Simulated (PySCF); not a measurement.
**Static response to an electric field**

Nitrosyl chloride, ClNO.
Cartesian coordinates in Å at the GFN2-xTB level; atoms count from 1:
```xyz
3
ClNO angstrom
O     -1.123   -0.300   -0.002
N     -0.264    0.484   -0.012
Cl     1.398   -0.187    0.002
```

Level: PBE0/def2-SVPD (PySCF), static field, nuclei fixed, core orbitals frozen in the response. The polarisability tensor in these axes (au):

```
x   46.45 -2.05  0.09
y   -2.05 23.84 -0.05
z    0.09 -0.05 21.07
```

Task: Give the principal values, the mean and the anisotropy Δα = √{½[(α1 − α2)² + (α2 − α3)² + (α1 − α3)²]}.

Result: Principal values 21.07, 23.66 and 46.63 au; mean 30.45 au = 4.51 Å³ = 5.02 × 10⁻⁴⁰ C²·m²/J; Δα = 24.37 au (80 % of the mean).

Task: What is the dipole moment, and where does it point?

Result: (-0.44, 0.08, 0.00) D, 0.45 D in size, pointing from the negative to the positive side. Measured along this direction, the outermost atoms are Cl3 at the negative end and O1 at the positive end.

Task: Refractivity n − 1 of an ideal gas of it at 298.15 K and 1 atm, from the electronic α?

Result: N = p/kT = 2.4615 × 10¹⁹ cm⁻³, so n − 1 = 2π × N × 4.51 × 10⁻²⁴ cm³ = 698 × 10⁻⁶ at long wavelengths, for an ideal gas.

Task: In a dilute gas of rigid molecules at 350 K, how does the orientational term μ²/3kT compare with the electronic polarisability?

Result: In Gaussian units μ²/3kT = 1.39 Å³ against 4.51 Å³, a ratio of 0.31; the Debye molar polarisation (4π/3)N_A(α + μ²/3kT) is 14.9 cm³/mol, leaving out the vibrational part.

Task: Directions of the eigenvectors, and the extent of the frame along each?

Result: Largest value along (1.00, -0.09, 0.00), where the nuclei span 2.50 Å; middle along (0.09, 1.00, -0.01), 0.86 Å; least along (0.00, 0.01, 1.00), 0.00 Å. The response follows the extents in order.

Task: Find the Langevin capture rate constant for H3+ (3.023 u) meeting this molecule (64.967 u), k = 2.342 × 10⁻⁹ cm³/s × √(α in Å³ / reduced mass in u).

Result: The reduced mass is 2.89 u, so k = 2.93 × 10⁻⁹ cm³/s. The formula leaves out the permanent dipole, which adds to the capture rate.

Task: Rayleigh depolarisation ratio (linearly polarised light, static tensor)?

Result: ρ = 3Δα²/(45ᾱ² + 4Δα²) = 1781.7/(41735 + 2375.6) = 0.0404.

Geometry: GFN2-xTB; no solvent, vibrations or thermal averaging.

Timing: the TDDFT PBE0/def2-SVPD run behind this (3 atoms in its input) needed 1.3 s of wall time on one thread of Arm Neoverse V2, with a peak memory of 0.3 GiB. The host was shared with other jobs, which can slow a run.
